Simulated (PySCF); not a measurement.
Species: 2-methyl-3-butenenitrile, C5H7N.
Numbering: `[CH2:1]=[CH:2][C@@H:3]([CH3:4])[C:5]#[N:6]` (hydrogens: H7, H8 on C1; H9 on C2; H10 on C3; H11, H12, H13 on C4)

The same species was optimised twice, with GFN2-xTB and with PBE0-D3(BJ)/def2-SVP (PySCF), and the same property calculations (PySCF, gas phase) were run on both structures.

| coordinate | GFN2-xTB | PBE0-D3(BJ)/def2-SVP | change |
| --- | --- | --- | --- |
| C3–C5 (Å) | 1.447 | 1.467 | +0.020 |
| C5≡N6 (Å) | 1.143 | 1.157 | +0.014 |
| C1=C2 (Å) | 1.319 | 1.331 | +0.012 |
| C2–C3 (Å) | 1.506 | 1.509 | +0.003 |
| C3–C4 (Å) | 1.535 | 1.534 | -0.001 |
| C2–C3–C5 (°) | 108.6 | 110.0 | +1.4 |
| C2–C3–C4 (°) | 110.9 | 112.0 | +1.1 |
| C4–C3–C5 (°) | 109.6 | 110.5 | +0.9 |
| C1–C2–C3 (°) | 124.0 | 124.2 | +0.2 |
| C3–C5–N6 (°) | 178.9 | 178.8 | -0.1 |
| C1–C2–C3–C4 (°) | 118 | 116 | -2 |

Rotational constants: A = 5463, B = 2691, C = 1967 MHz (GFN2-xTB) against A = 5410, B = 2616, C = 1919 MHz (PBE0-D3(BJ)/def2-SVP). Point groups within 0.08 Å: C1 and C1.

On the GFN2-xTB structure: lowest singlet, TDDFT (eV) 7.36 [PBE0/def2-SVPD]; isotropic polarisability (au) 63.4 [PBE0/def2-SVPD]; HOMO (eV) -8.24 [PBE0/def2-SVPD]; LUMO (eV) -0.43 [PBE0/def2-SVPD]; dipole (D) 4.05 [PBE0/def2-SVPD].

Problem. What do these properties become on the PBE0-D3(BJ)/def2-SVP structure?

Solution. 
```tsv
property	level	on GFN2-xTB	on PBE0-D3(BJ)/def2-SVP	change
lowest singlet, TDDFT (eV)	PBE0/def2-SVPD	7.36	7.24	-0.12
isotropic polarisability (au)	PBE0/def2-SVPD	63.4	64.8	+1.4
HOMO (eV)	PBE0/def2-SVPD	-8.24	-8.22	+0.02
LUMO (eV)	PBE0/def2-SVPD	-0.43	-0.53	-0.10
dipole (D)	PBE0/def2-SVPD	4.05	4.09	+0.04
energy, GFN2-xTB geometry as zero (kcal/mol)	PBE0/def2-SVPD	0.0	-1.2	-1.2
```

The heavy atoms differ by 0.028 Å rms after alignment. Among bonds between heavy atoms C3–C5 changes most (+0.020 Å). Changes are differences of the printed values. Neither structure is proved a minimum here.

The values belong to the conformer `[CH2:1]=[CH:2][C@@H:3]([CH3:4])[C:5]#[N:6]`: C1–C2–C3–C4 116°.

Wall-clock times with 13 atoms in the input: TDDFT PBE0/def2-SVPD (2 runs), 25 to 46 s each; PBE0-D3(BJ)/def2-SVP geometry optimisation, 57 s. They ran on one thread (processor not recorded). This isn't a like-for-like benchmark.
